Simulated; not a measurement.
A made-up structure of C₂H₃NS, closed shell:

```
7
angstrom
N -0.0070 0.9885 1.3618
C -0.1052 0.2797 0.2428
C -0.2103 -0.3561 -0.7833
S -0.5480 -1.0769 -2.2481
H 0.4581 -1.1667 -0.6423
H -0.3010 0.5595 2.2241
H 0.4101 -2.0277 -2.2484
```

It is relaxed with PBE-D4/def2-SVP and then PBE0-D4/def2-TZVP. Atoms count as bonded within 1.22 times the sum of their covalent radii (H–H: 0.88 Å). The end point is not checked to be a true minimum.

Task: Does its bonding change? (A judgement: the text doesn't fix the answer.)

Result: The calculation gives: No: no bond forms or breaks.

Where it ends: The first stage lowers the energy by 2.53 eV in 21 steps. It ends as C₂H₃NS (N=C=CS):
N1  (-0.097, 1.052, 0.969)
C2  (0.045, 0.028, 0.334)
C3  (0.273, -1.012, -0.431)
S4  (-0.810, -1.346, -1.778)
H5  (1.069, -1.701, -0.179)
H6  (-0.736, 1.028, 1.760)
H7  (-0.046, -0.848, -2.770)
(Å)

For scale, one of the runs: PBE0-D4/def2-TZVP relaxation, 148 basis functions, launched by `dft run in.yaml --threads 2 --pin off --events-out ev --progress --plain --max-ram 4352MiB`. Hardware: 2 CPU threads of an Arm Neoverse V2, shared host. Wall time about 32 s.
